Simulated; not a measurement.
# CH₄O (triplet): inputs that go wrong at distance O1–H3 along a hydrogen transfer = 1.451 Å

2 inputs are run for CH₄O (triplet) as typed; the log has to tell whether the result can be used and what must change.

Computed with an electronic-structure code, Gaussian basis. Level: the settings change from run to run.

5 further runs of the same task are left out: 5 that didn't finish.

## Step 1: The geometry

The geometry derives from fragments relaxed apart (PBE0/def2-TZVP) and kept rigid, so it is no stationary point. A hydrogen atom is moved between rigid fragments.

6 atoms, charge 0, spin multiplicity 3.

Atoms are counted from 1 here; the program's logs count them from 0.

Bond lengths: O1–H2 0.960 Å, H3–C4 1.172 Å, C4–H5 1.079 Å, C4–H6 1.079 Å. Angles: H3–C4–H5 112.6°, H3–C4–H6 112.6°, H5–C4–H6 134.8°.

Coordinates:

```xyz
6
charge 0, multiplicity 3
O    -1.2121   -0.0291    0.0000
H    -1.4614    0.8974    0.0000
H     0.2389   -0.0291    0.0000
C     1.4109   -0.0291    0.0000
H     1.8254   -0.0291    0.9962
H     1.8254   -0.0291   -0.9962
```

## Step 2: Input 1

in.yaml reads:

```yaml
crystal:
  periodic: [false, false, false]
  atoms:
    - {symbol: O, position_ang: [-1.212117, -0.029147, 0.000000]}
    - {symbol: H, position_ang: [-1.461426, 0.897428, 0.000000]}
    - {symbol: H, position_ang: [0.238883, -0.029147, 0.000000]}
    - {symbol: C, position_ang: [1.410883, -0.029147, 0.000000]}
    - {symbol: H, position_ang: [1.825352, -0.029147, 0.996161]}
    - {symbol: H, position_ang: [1.825351, -0.029147, -0.996161]}
basis:
  gaussian: {orbitals: cc-pVDZ, fitting: {mean_field: def2-universal-jkfit}}
correlation: {method: fic_mrcisd_q, electrons: all, active_space: {window: {electrons: 4, orbitals: 4}}}
magnetization: {spin_polarized: true, initial_magnetization: 2}
```

Started as:

```
$ dft run in.yaml --threads 1 --pin off --events-out ev --progress --plain --max-ram 2393MiB
```

The program printed:

```text
Error: invalid value for `correlation.active_space`: it starts from restricted Hartree–Fock orbitals; set hamiltonian.xc: hf without magnetization.spin_polarized
```

Wall time 0.03 s (1 thread of Intel Xeon Platinum 8175M at 2.50GHz, shared host).

**Diagnosis.** The run was refused. An active space is asked on unrestricted orbitals. Cure: drop spin_polarized: true.

## Step 3: Input 2

in.yaml reads:

```yaml
crystal:
  periodic: [false, false, false]
  atoms:
    - {symbol: O, position_ang: [-1.212117, -0.029147, 0.000000]}
    - {symbol: H, position_ang: [-1.461426, 0.897428, 0.000000]}
    - {symbol: H, position_ang: [0.238883, -0.029147, 0.000000]}
    - {symbol: C, position_ang: [1.410883, -0.029147, 0.000000]}
    - {symbol: H, position_ang: [1.825352, -0.029147, 0.996161]}
    - {symbol: H, position_ang: [1.825351, -0.029147, -0.996161]}
basis:
  gaussian: {orbitals: cc-pVDZ}
magnetization: {spin_polarized: false, initial_magnetization: 2}
hamiltonian: {pseudopotentials: {relativity: scalar}}
correlation: {method: sc_nevpt2, electrons: all}
```

The command is unchanged.

The program printed:

```text
Error: this correlation method needs an active space: name one as the reference
```

It took 0.03 s on 1 thread of Intel Xeon Platinum 8175M at 2.50GHz, shared host.

**Diagnosis.** The run was refused. This method needs an active space and has none. Fix: add an active_space block.

## Step 4: Summary

```csv
input,level,ended,cause,time
1,"MRCISD+Q(4,4)/cc-pVDZ",refused,an active space is asked on unrestricted orbitals,0.03 s
2,'sc_nevpt2'/cc-pVDZ,refused,this method needs an active space and has none,0.03 s
```

2 refused.
